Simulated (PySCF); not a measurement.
Species: C4H11P.
Bonds: C1–C2, C2–P3, P3–C4, C4–C5. Hydrogens: H6, H7, H8 on C1; H9, H10 on C2; H11 on P3; H12, H13 on C4; H14, H15, H16 on C5.

Computed with PySCF, PBE0-D3(BJ)/def2-SVP geometry optimisation, gas phase.

(1) Give the optimised bond lengths and angles.

Answers

(1) 
```tsv
bond	length (bohr)
C1–C2, C4–C5	2.876
C2–P3, P3–C4	3.520
C1–H6 and 5 like bonds	2.081
C2–H9 and 3 like bonds	2.085
P3–H11	2.707
```

Bonds in one row agree within 0.02 bohr and their mean is given. A selection of angles:
```tsv
angle	degrees
C2–C1–H6	111.4
H6–C1–H7	107.7
C1–C2–P3	112.4
C1–C2–H9	110.9
C1–C2–H10	110.0
P3–C2–H9	110.4
P3–C2–H10	106.2
H9–C2–H10	106.6
C2–P3–C4	100.2
C2–P3–H11	96.8
```

Torsions: C1–C2–P3–C4 168° (antiperiplanar); C2–P3–C4–C5 -169° (antiperiplanar).

Of the pairs four or more bonds apart, H9···H13 is among the closest relative to their van der Waals radii: 2.50 Å, 104 % of the sum of Bondi's values. P3 (phosphine phosphorus) is pyramidal (angles 100.2°, 96.8° and 96.8°, sum 293.8°, 0.83 Å off the plane of its three neighbours).

Point group: Cs (tolerance 0.08 Å). Whether it is a minimum is left open (no frequencies). One conformer, not necessarily the lowest.

Time: 31 s wall; peak memory 0.54 GiB. Hardware: an Arm Neoverse V1 with one thread, on a shared host. These figures are those of the optimisation.
